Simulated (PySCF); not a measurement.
# One shape, several levels: C2H3NO (Nitrosoethylene)

We compute a comparison of 4 runs (B2PLYP/def2-SVPD, BLYP/def2-SVPD, M06-L/def2-SVPD, wB97X/def2-SVPD) of C2H3NO (Nitrosoethylene). 

The calculation is run with PySCF 2.14.0.

## 1. The system as given

C2H3NO: 7 atoms, total charge 0, spin state singlet. As SMILES, `C=CN=O`. The shape is that of a PBE0-D4/def2-TZVP optimisation. This is one conformer, not always the lowest.

Bond lengths: C1–C2 1.328 Å, C2–N3 1.420 Å, N3–O4 1.204 Å, C1–H5 1.082 Å, C1–H6 1.084 Å, C2–H7 1.088 Å. Angles: C1–C2–N3 116.9°, C2–N3–O4 113.9°, C1–C2–H7 125.8°, N3–C2–H7 117.3°, C2–C1–H5 122.0°, C2–C1–H6 119.3°, H5–C1–H6 118.6°.

## 2. The energy at B2PLYP/def2-SVPD (run 1)

Contents of job.py:

```python
# Nitrosoethylene
from pyscf import gto, dft, mp

system = gto.M(
    atom='''
C      0.081850     0.997050    -0.386810
C     -0.095350    -0.104120     0.334780
N      0.136670    -1.344100    -0.316900
O     -0.039770    -2.304690     0.387270
H     -0.071800     1.985550     0.026660
H      0.389990     0.909370    -1.422820
H     -0.401600    -0.139060     1.377820
''',
    verbose=4,
    spin=0,
    max_memory=1860,
    basis='def2-svpd',
)

myscf = dft.RKS(system, xc='0.53*HF + 0.47*B88, 0.73*LYP')
myscf.conv_tol = 1e-10
myscf.grids.level = 5
myscf.kernel()
if not myscf.converged:
    myscf = myscf.newton().run(myscf.mo_coeff, myscf.mo_occ)

pt = mp.MP2(myscf, frozen=4).run()
e_tot = myscf.e_tot + 0.27 * pt.e_corr
print('PT2 part  %.8f' % (0.27 * pt.e_corr))
print('Final energy', e_tot)
```

Launch:

```console
$ OMP_NUM_THREADS=1 python job.py
```

Output:

```text
PySCF version 2.14.0

[... 81 lines left out ...]
converged SCF energy = -207.328798004083
[... 1 line left out ...]
******** <class 'pyscf.mp.mp2.RMP2'> ********
nocc = 11, nmo = 103
frozen orbitals 4
E(RMP2) = -208.112191541848  E_corr = -0.783393537764666
E(SCS-RMP2) = -208.094665696738  E_corr = -0.765867692655057
E_corr(same-spin) = -0.201005253072164
E_corr(oppo-spin) = -0.582388284692502
PT2 part  -0.21151626
Final energy -207.54031425927982
```

Wall time 20 s (1 thread of Arm Neoverse V2, shared host); peak memory 0.55 GiB.

## 3. The energy at BLYP/def2-SVPD (run 2)

Contents of calc.py:

```python
# Nitrosoethylene
from pyscf import gto, dft

molecule = gto.Mole()
molecule.atom = '''
C      0.081850     0.997050    -0.386810
C     -0.095350    -0.104120     0.334780
N      0.136670    -1.344100    -0.316900
O     -0.039770    -2.304690     0.387270
H     -0.071800     1.985550     0.026660
H      0.389990     0.909370    -1.422820
H     -0.401600    -0.139060     1.377820
'''
molecule.spin = 0
molecule.max_memory = 1860
molecule.basis = 'def2-svpd'
molecule.verbose = 3
molecule.build()

mf = dft.RKS(molecule)
mf.xc = 'blyp'
mf.grids.level = 5
mf.conv_tol = 1e-10
mf.kernel()
if not mf.converged:
    mf = mf.newton().run(mf.mo_coeff, mf.mo_occ)

etot = mf.e_tot
print(f'total energy: {etot:.8f} hartree')
```

Launch:

```console
$ OMP_NUM_THREADS=1 python calc.py
```

Output:

```text
converged SCF energy = -207.689718218278
total energy: -207.68971822 hartree
```

Wall time 18 s (1 thread of Arm Neoverse V2, shared host); peak memory 0.55 GiB.

Run 3 isn't shown in full; the table further down has it.

## 4. The energy at wB97X/def2-SVPD (run 4)

Contents of calc.py:

```python
from pyscf import gto, dft

mol = gto.M(
    atom=[
    ('C', (0.081850, 0.997050, -0.386810)),
    ('C', (-0.095350, -0.104120, 0.334780)),
    ('N', (0.136670, -1.344100, -0.316900)),
    ('O', (-0.039770, -2.304690, 0.387270)),
    ('H', (-0.071800, 1.985550, 0.026660)),
    ('H', (0.389990, 0.909370, -1.422820)),
    ('H', (-0.401600, -0.139060, 1.377820)),
],
    spin=0,
    basis='def2-svpd',
    max_memory=1860,
    verbose=4,
)

mf = dft.RKS(mol, xc='wb97x')
mf.conv_tol = 1e-10
mf.grids.level = 5
mf.kernel()
if not mf.converged:
    mf = mf.newton().run(mf.mo_coeff, mf.mo_occ)

e_tot = mf.e_tot
print('E = %.10f Eh' % e_tot)
```

Launch:

```console
$ OMP_NUM_THREADS=1 python calc.py
```

Output:

```text
PySCF version 2.14.0

[... 78 lines left out ...]
converged SCF energy = -207.678001315305
E = -207.6780013153 Eh
```

Run time: 27 s. Hardware: 1 thread of Arm Neoverse V2, shared host; peak memory 0.55 GiB.

## 5. All runs side by side

| run | level | frozen core orbitals | energy (Eh) | dipole moment (D) | HOMO energy (eV) | LUMO energy (eV) | wall time |
| --- | --- | --- | --- | --- | --- | --- | --- |
| 1 | B2PLYP/def2-SVPD | 4 | -207.540314 | 3.38 | -8.45 | -1.28 | 20 s |
| 2 | BLYP/def2-SVPD | – | -207.689718 | 3.35 | -4.94 | -3.88 | 18 s |
| 3 | M06-L/def2-SVPD | – | -207.704000 | 3.31 | -5.25 | -3.80 | 42 s |
| 4 | wB97X/def2-SVPD | – | -207.678001 | 3.28 | -9.33 | -0.65 | 27 s |

## 6. What came out

| quantity | value |
| --- | --- |
| run 4: total energy | -207.67800 Eh |
| run 4: dipole moment | 3.28 D |
| run 4: HOMO energy | -9.33 eV |
| run 4: LUMO energy | -0.65 eV |
| run 4: HOMO–LUMO gap | 8.68 eV |

The dipole moment (its size) runs from 3.28 D (wB97X/def2-SVPD) to 3.38 D (B2PLYP/def2-SVPD). A double hybrid's value is that of its SCF part. The HOMO–LUMO gap runs from 1.06 eV (BLYP/def2-SVPD) to 8.68 eV (wB97X/def2-SVPD). Totals of different functionals can't be ranked against each other. All runs together took 1.8 min, the longest 42 s.
